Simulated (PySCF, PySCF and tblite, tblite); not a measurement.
# C5H10: conformers and averaged spectra, part 4 of 4

PySCF and tblite. Atoms count from 0. The steps go on from the part before.

### 19 Shieldings, conformer 3: LDA/pcSseg-1

What the job is given:

```
{"job": {"xc": "LDA", "basis": "pcSseg-1", "kind": "nmr", "pop": false}, "charge": 0, "multiplicity": 1}
C     -2.436988     0.357165    -0.397886
C     -1.203423     0.650770     0.016562
C     -0.312292    -0.272600     0.787805
C      0.953766    -0.695183     0.034118
C      1.912198     0.444958    -0.276151
H     -2.892911    -0.613905    -0.177053
H     -3.038501     1.071302    -0.966613
H     -0.792819     1.638615    -0.227345
H     -0.011550     0.220369     1.731067
H     -0.883404    -1.170706     1.073932
H      0.658032    -1.198113    -0.902318
H      1.476856    -1.456509     0.636857
H      1.458817     1.193511    -0.944028
H      2.223366     0.967174     0.643328
H      2.822911     0.075971    -0.771519
```

Standard output:

```text
coarse grid: 11632 points
cycle   1  E = -194.4644665616  dE =  1.348e-01  |g| = 6.167e-01  |ddm| = 3.246e+00
cycle   2  E = -194.3148758735  dE =  1.496e-01  |g| = 9.643e-01  |ddm| = 1.394e+00
cycle   3  E = -194.5695267888  dE = -2.547e-01  |g| = 9.225e-02  |ddm| = 9.311e-01
cycle   4  E = -194.5707385831  dE = -1.212e-03  |g| = 6.143e-02  |ddm| = 1.256e-01
cycle   5  E = -194.5717223926  dE = -9.838e-04  |g| = 1.370e-02  |ddm| = 5.243e-02
cycle   6  E = -194.5717643270  dE = -4.193e-05  |g| = 5.090e-03  |ddm| = 1.432e-02
cycle   7  E = -194.5717708185  dE = -6.492e-06  |g| = 5.657e-04  |ddm| = 4.712e-03
final grid: 109760 points
cycle   8  E = -194.6312786343  dE = -4.294e-05  |g| = 4.490e-03  |ddm| = 2.895e-02
cycle   9  E = -194.6312714157  dE =  7.219e-06  |g| = 6.909e-03  |ddm| = 9.253e-03
cycle  10  E = -194.6312840151  dE = -1.260e-05  |g| = 3.585e-04  |ddm| = 5.763e-03
cycle  11  E = -194.6312840293  dE = -1.418e-08  |g| = 2.741e-04  |ddm| = 5.659e-04
cycle  12  E = -194.6312840481  dE = -1.883e-08  |g| = 8.058e-05  |ddm| = 2.484e-04
cycle  13  E = -194.6312840496  dE = -1.549e-09  |g| = 2.381e-05  |ddm| = 7.541e-05
cycle  14  E = -194.6312840498  dE = -1.461e-10  |g| = 2.794e-06  |ddm| = 2.375e-05
converged SCF energy = -194.6312840498

GIAO shielding tensors (ppm)
atom      isotropic    diamagn.    paramagn.     s11        s22        s33       span
  0 C       53.616     253.704    -200.088    -55.394     69.150    147.091    202.485
  1 C       27.691     257.030    -229.340   -100.161     23.579    159.654    259.815
  2 C      137.757     248.023    -110.266    126.607    138.186    148.478     21.871
  3 C      153.085     247.616     -94.531    144.935    148.786    165.534     20.599
  4 C      167.864     247.971     -80.107    151.662    168.919    183.010     31.348
  5 H       25.418      30.338      -4.920     22.115     25.114     29.024      6.909
  6 H       25.492      28.520      -3.029     22.755     24.610     29.110      6.355
  7 H       24.323      31.631      -7.308     21.570     22.803     28.595      7.024
  8 H       28.722      30.276      -1.554     25.546     27.612     33.006      7.460
  9 H       28.685      31.372      -2.687     24.842     27.784     33.431      8.589
 10 H       29.538      30.911      -1.372     25.146     28.934     34.534      9.388
 11 H       29.188      29.927      -0.739     23.938     28.441     35.185     11.247
 12 H       29.594      30.151      -0.557     24.960     28.846     34.977     10.017
 13 H       30.166      29.277       0.889     26.589     27.875     36.034      9.445
 14 H       29.748      27.919       1.829     25.350     27.170     36.724     11.374
```

Wall time 14 s (1 thread of Intel Xeon Platinum 8375C at 2.90GHz, shared host); peak memory 0.72 GiB.

In short: HOMO -6.40 eV, LUMO -0.91 eV; dipole 0.44 D.

### 20 Single-point energy, conformer 3: OLYP/def2-SVPD

The job, as its differences from that of step 19:

```diff
@@ -1,2 +1,2 @@
-{"job": {"xc": "LDA", "basis": "pcSseg-1", "kind": "nmr", "pop": false}, "charge": 0, "multiplicity": 1}
+{"job": {"xc": "OLYP", "basis": "def2-SVPD", "kind": "sp"}, "charge": 0, "multiplicity": 1}
 C     -2.436988     0.357165    -0.397886
```

Standard output:

```text
coarse grid: 11632 points
cycle   1  E = -196.2054097621  dE =  6.771e-02  |g| = 5.184e-01  |ddm| = 5.835e+00
cycle   2  E = -196.0922426024  dE =  1.132e-01  |g| = 8.142e-01  |ddm| = 2.529e+00
cycle   3  E = -196.2875444595  dE = -1.953e-01  |g| = 7.720e-02  |ddm| = 1.539e+00
cycle   4  E = -196.2881365440  dE = -5.921e-04  |g| = 6.052e-02  |ddm| = 2.382e-01
cycle   5  E = -196.2891259038  dE = -9.894e-04  |g| = 1.257e-02  |ddm| = 1.058e-01
cycle   6  E = -196.2891644304  dE = -3.853e-05  |g| = 4.338e-03  |ddm| = 3.163e-02
cycle   7  E = -196.2891692099  dE = -4.779e-06  |g| = 7.788e-04  |ddm| = 9.177e-03
final grid: 109760 points
cycle   8  E = -196.3096642139  dE = -4.724e-05  |g| = 1.063e-02  |ddm| = 3.314e-01
cycle   9  E = -196.3096179073  dE =  4.631e-05  |g| = 1.664e-02  |ddm| = 4.003e-02
cycle  10  E = -196.3096954754  dE = -7.757e-05  |g| = 2.455e-03  |ddm| = 2.394e-02
cycle  11  E = -196.3096971410  dE = -1.666e-06  |g| = 4.392e-04  |ddm| = 4.298e-03
cycle  12  E = -196.3096971916  dE = -5.055e-08  |g| = 1.090e-04  |ddm| = 8.226e-04
cycle  13  E = -196.3096971944  dE = -2.851e-09  |g| = 3.571e-05  |ddm| = 2.661e-04
cycle  14  E = -196.3096971947  dE = -3.309e-10  |g| = 6.571e-06  |ddm| = 8.249e-05
converged SCF energy = -196.3096971947
```

Wall time 19 s (1 thread of Intel Xeon Platinum 8375C at 2.90GHz, shared host); peak memory 0.61 GiB.

In short: HOMO -6.08 eV, LUMO -0.59 eV; dipole 0.43 D.

### 21 Shieldings, conformer 4: LDA/pcSseg-1

What the job is given:

```
{"job": {"xc": "LDA", "basis": "pcSseg-1", "kind": "nmr", "pop": false}, "charge": 0, "multiplicity": 1}
C      2.185486    -0.840602     0.205535
C      1.576266    -0.094056    -0.717593
C      0.142816     0.338485    -0.720166
C     -0.705258    -0.124316     0.453668
C     -2.144089     0.359359     0.370615
H      1.661991    -1.221396     1.086859
H      3.242762    -1.101143     0.111872
H      2.166622     0.252455    -1.575440
H      0.113176     1.443139    -0.783725
H     -0.320907    -0.000555    -1.666294
H     -0.247841     0.228462     1.394087
H     -0.685486    -1.226629     0.504160
H     -2.196825     1.459984     0.352896
H     -2.638295    -0.006742    -0.543826
H     -2.738239     0.013052     1.229609
```

Standard output:

```text
coarse grid: 11632 points
cycle   1  E = -194.4647756717  dE =  1.463e-01  |g| = 6.216e-01  |ddm| = 3.291e+00
cycle   2  E = -194.3144918700  dE =  1.503e-01  |g| = 9.682e-01  |ddm| = 1.407e+00
cycle   3  E = -194.5725633067  dE = -2.581e-01  |g| = 5.678e-02  |ddm| = 9.341e-01
cycle   4  E = -194.5731588094  dE = -5.955e-04  |g| = 2.865e-02  |ddm| = 8.211e-02
cycle   5  E = -194.5733528924  dE = -1.941e-04  |g| = 7.094e-03  |ddm| = 2.763e-02
cycle   6  E = -194.5733581957  dE = -5.303e-06  |g| = 5.153e-03  |ddm| = 8.343e-03
cycle   7  E = -194.5733652844  dE = -7.089e-06  |g| = 5.705e-04  |ddm| = 4.424e-03
final grid: 109760 points
cycle   8  E = -194.6328361291  dE = -5.206e-05  |g| = 4.939e-03  |ddm| = 3.689e-02
cycle   9  E = -194.6328242733  dE =  1.186e-05  |g| = 8.370e-03  |ddm| = 1.050e-02
cycle  10  E = -194.6328418676  dE = -1.759e-05  |g| = 1.686e-03  |ddm| = 6.997e-03
cycle  11  E = -194.6328426252  dE = -7.576e-07  |g| = 2.878e-04  |ddm| = 1.548e-03
cycle  12  E = -194.6328426460  dE = -2.087e-08  |g| = 8.353e-05  |ddm| = 3.499e-04
cycle  13  E = -194.6328426477  dE = -1.661e-09  |g| = 2.599e-05  |ddm| = 9.391e-05
cycle  14  E = -194.6328426479  dE = -1.701e-10  |g| = 2.295e-06  |ddm| = 2.593e-05
converged SCF energy = -194.6328426479

GIAO shielding tensors (ppm)
atom      isotropic    diamagn.    paramagn.     s11        s22        s33       span
  0 C       58.665     255.699    -197.034    -52.190     62.713    165.473    217.663
  1 C       27.359     254.736    -227.377    -94.167     26.025    150.221    244.387
  2 C      139.377     250.505    -111.128    122.714    131.554    163.863     41.149
  3 C      160.375     249.542     -89.167    159.087    159.145    162.892      3.806
  4 C      166.110     245.702     -79.592    154.497    158.712    185.119     30.622
  5 H       25.581      32.157      -6.576     22.583     24.122     30.039      7.456
  6 H       25.496      27.656      -2.160     23.363     24.725     28.401      5.038
  7 H       24.386      29.034      -4.649     22.482     23.673     27.003      4.521
  8 H       28.728      31.112      -2.385     24.607     28.467     33.109      8.502
  9 H       28.728      31.010      -2.282     24.606     28.467     33.109      8.503
 10 H       29.423      32.184      -2.761     24.489     29.285     34.493     10.004
 11 H       29.424      32.082      -2.657     24.494     29.284     34.496     10.002
 12 H       29.943      28.710       1.232     26.037     27.839     35.952      9.915
 13 H       29.942      28.640       1.302     26.037     27.838     35.952      9.915
 14 H       29.552      27.626       1.926     24.927     27.148     36.580     11.653
```

Wall time 14 s (1 thread of Intel Xeon Platinum 8375C at 2.90GHz, shared host); peak memory 0.72 GiB.

Key values: HOMO -6.34 eV, LUMO -0.72 eV; dipole 0.49 D.

### 22 Single-point energy, conformer 4: OLYP/def2-SVPD

The job, as its differences from that of step 21:

```diff
@@ -1,2 +1,2 @@
-{"job": {"xc": "LDA", "basis": "pcSseg-1", "kind": "nmr", "pop": false}, "charge": 0, "multiplicity": 1}
+{"job": {"xc": "OLYP", "basis": "def2-SVPD", "kind": "sp"}, "charge": 0, "multiplicity": 1}
 C      2.185486    -0.840602     0.205535
```

Standard output:

```text
coarse grid: 11632 points
cycle   1  E = -196.2046403490  dE =  7.912e-02  |g| = 5.232e-01  |ddm| = 5.625e+00
cycle   2  E = -196.0907809019  dE =  1.139e-01  |g| = 8.195e-01  |ddm| = 2.045e+00
cycle   3  E = -196.2888178674  dE = -1.980e-01  |g| = 4.815e-02  |ddm| = 1.268e+00
cycle   4  E = -196.2892806886  dE = -4.628e-04  |g| = 2.508e-02  |ddm| = 1.724e-01
cycle   5  E = -196.2894353932  dE = -1.547e-04  |g| = 6.320e-03  |ddm| = 5.765e-02
cycle   6  E = -196.2894455832  dE = -1.019e-05  |g| = 8.664e-04  |ddm| = 1.702e-02
cycle   7  E = -196.2894457727  dE = -1.895e-07  |g| = 3.280e-04  |ddm| = 3.916e-03
final grid: 109760 points
cycle   8  E = -196.3097254097  dE = -5.379e-05  |g| = 1.100e-02  |ddm| = 2.598e-01
cycle   9  E = -196.3096800058  dE =  4.540e-05  |g| = 1.680e-02  |ddm| = 4.052e-02
cycle  10  E = -196.3097598994  dE = -7.989e-05  |g| = 1.594e-03  |ddm| = 2.299e-02
cycle  11  E = -196.3097604948  dE = -5.954e-07  |g| = 6.614e-04  |ddm| = 3.261e-03
cycle  12  E = -196.3097606132  dE = -1.184e-07  |g| = 1.554e-04  |ddm| = 1.246e-03
cycle  13  E = -196.3097606193  dE = -6.036e-09  |g| = 4.908e-05  |ddm| = 3.210e-04
cycle  14  E = -196.3097606199  dE = -6.113e-10  |g| = 5.851e-06  |ddm| = 1.167e-04
converged SCF energy = -196.3097606199
```

It took 18 s on 1 thread of Intel Xeon Platinum 8375C at 2.90GHz, shared host; peak memory 0.6 GiB.

This run: HOMO -6.03 eV, LUMO -0.40 eV; dipole 0.43 D.

### 23 The ensemble: properties at LDA/pcSseg-1

What the job is given:

```
{"job": {"study": "conf", "smiles": "C=CCCC", "search": {"seed": 1493, "n_embed": 90, "ff_keep": 18, "window": 4.0, "nmax": 6, "temps": [150, 200, 250, 298.15, 320], "t_ref": 298.15, "order": 0.0005, "w0": 200.0, "geom": true}, "level": {"nmr": {"xc": "LDA", "basis": "pcSseg-1"}, "sp": {"xc": "OLYP", "basis": "def2-SVPD"}, "change": "LDA/pcSseg-1; energies OLYP/def2-SVPD", "top": 4}, "kind": "conf"}, "charge": 0, "multiplicity": 1}
C      2.004419     0.977820     0.679241
C      1.337958     0.094332    -0.065287
C      0.312297    -0.873466     0.434784
C     -1.063122    -0.687980    -0.212802
C     -1.717527     0.643336     0.119601
H      1.837251     1.052161     1.758988
H      2.742817     1.655448     0.242437
H      1.535100     0.061586    -1.145668
H      0.662358    -1.901061     0.229774
H      0.224218    -0.786000     1.531327
H     -1.718219    -1.516033     0.105591
H     -0.962190    -0.790292    -1.307934
H     -1.874119     0.748365     1.205501
H     -1.090581     1.489383    -0.202023
H     -2.698054     0.743748    -0.369958
```

Standard output:

```text
conformer  sym    E(xTB)   E(DFT)   G(298.15 K)  weight  dipole/D
    1     C1      0.000    0.000    0.000   0.3626    0.426
    2     C1      0.110    0.083    0.009   0.3570    0.429
    3     C1      0.740    0.571    0.516   0.1518    0.434
    4     Cs      0.886    0.170    0.614   0.1286    0.428

mean shielding (ppm) by class
class atoms           150 K      200 K      250 K   298.15 K      320 K
  0 C  0             54.153     54.215     54.245     54.259     54.263
  1 C  1             26.498     26.554     26.597     26.629     26.642
  2 C  2             136.74    136.789    136.826    136.854    136.865
  3 C  3            155.233    155.183    155.134    155.092    155.075
  4 C  4            166.461     166.49     166.52    166.546    166.557
  5 H  5             25.424     25.426     25.427     25.428     25.428
  6 H  6             25.505     25.506     25.506     25.506     25.506
  7 H  7               24.7     24.679     24.664     24.652     24.648
  8 H  8,9           28.734     28.734     28.734     28.734     28.734
  9 H  10,11          29.45     29.447     29.445     29.443     29.442
 10 H  12,13,14      29.887     29.883      29.88     29.878     29.877
```

Wall time 2.1 min (1 thread of Intel Xeon Platinum 8375C at 2.90GHz, shared host). This counts the runs that the step sums up.

Against the first level, at 298 K (shifts, ppm; largest changes first):

| atoms | PBE0/pcSseg-1 in chloroform | LDA/pcSseg-1 | change |
| --- | --- | --- | --- |
| C0 | 122.5 | 126.5 | +4.0 |
| C2 | 40.0 | 43.9 | +3.8 |
| C1 | 150.6 | 154.1 | +3.5 |
| C4 | 15.4 | 14.2 | -1.2 |
| C3 | 25.1 | 25.6 | +0.5 |
| H8, H9 | 2.02 | 2.09 | +0.07 |
| H10, H11 | 1.32 | 1.38 | +0.07 |
| H7 | 6.15 | 6.18 | +0.03 |
| H5 | 5.38 | 5.40 | +0.02 |
| H6 | 5.33 | 5.32 | -0.00 |

Weights: from PBE0/pcSseg-1 in chloroform energies 1: 36 %, 2: 34 %, 3: 13 %, 4: 12 %, 5: 5 %; from OLYP/def2-SVPD energies 1: 36 %, 2: 36 %, 3: 15 %, 4: 13 % (with a dispersion term where the level has one and the same thermal terms, so they don't follow from the SCF energies alone). Times: 64 s and 2.1 min.

### 24 What came out

This closing draws on all 4 parts.

```
                                         quantity                                                value
                                       conformers  5; the first in weight is no. 1 (C1), 36 % at 298 K
                          root-mean-square dipole                                               0.52 D
averaged 13C shifts (PBE0/pcSseg-1 in chloroform)                   150.6, 122.5, 40.0, 25.1, 15.4 ppm
 averaged 1H shifts (PBE0/pcSseg-1 in chloroform)               6.15, 5.38, 5.33, 2.02, 1.32, 0.95 ppm
```

**Reading.** Conformer 1 leads with 36 % at 298 K, and its share goes from 46 % at 150 K to 35 % at 320 K. Among conformers over 5 %, C3 differs by 8.4 ppm, while the average moves by 0.1 ppm from 150 to 320 K. Against 3 measured 13C shifts the average misses by 2.8 ppm, the leading conformer alone by 2.1 ppm. Against 3 measured 1H shifts the average misses by 0.05 ppm, the leading conformer alone by 0.07 ppm. Vibration is missing from the shifts, so part of that gap is not the functional's. Between PBE0/pcSseg-1 in chloroform and LDA/pcSseg-1, C0 changes most, by 4.0 ppm; the energies behind both averages, dispersion terms included where typed, rank the same conformer first.
